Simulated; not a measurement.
The input, for the program:

```yaml
crystal:
  periodic: [false, false, false]
  atoms:
    - {symbol: P, position_ang: [0.000000, 0.000000, 0.000000]}
    - {symbol: H, position_ang: [0.000000, 0.000000, 1.428200]}
basis:
  gaussian: {orbitals: cc-pVDZ}
correlation: {method: fic_mrcisd_q, electrons: outside_noble_gas, active_space: {window: {electrons: 2, orbitals: 2}, states: [{multiplicity: 1, irrep: Sigma, weights: [1]}]}}
accuracy: high
```

```sh
$ dft run in.yaml --threads 1 --pin off --events-out ev --progress --plain --max-ram 2393MiB
```

(1) One thing in this input was set wrong on purpose, beside settings that are merely unusual. What is the gravest fault, and what does the program do?

## Answers

(1) Irrep not in the group. How the run ends: stopped by an error.
```
415 factors; integrals over basis functions are off by at most 3.6e-9 eV
mean field evaluation 1: about -9284.6273 eV, gradient 5.9e0 eV
mean field evaluation 2: about -9284.6277 eV, gradient 5.9e0 eV
mean field evaluation 4: about -9284.8064 eV, gradient 3.0e-1 eV
mean field evaluation 8: about -9284.8064 eV, gradient 5.8e-4 eV
mean field evaluation 16: about -9284.8064 eV, gradient 4.9e-5 eV
mean field -9284.80638485 eV, -341.2103411754 hartree, gradient 5.0e-8 eV, S^2 0.000000; 2 other end points of the search recorded, 0 dependent functions left out; unrestricted orbitals would lower it
reference -9284.80638485 eV, -341.2103411754 hartree; 8, 8 occupied and 15, 15 virtual orbitals, 415 factors
Error: the irrep Sigma is not accepted for these orbitals, which take A1, B1, B2, A2, or 1 to 4
```

Cost: a run of the calculation behind this (2 atoms in its input) lasted 0.09 s of wall time on one thread of AMD EPYC 9R45. The host was shared, so the time is rough. The program was a development build.
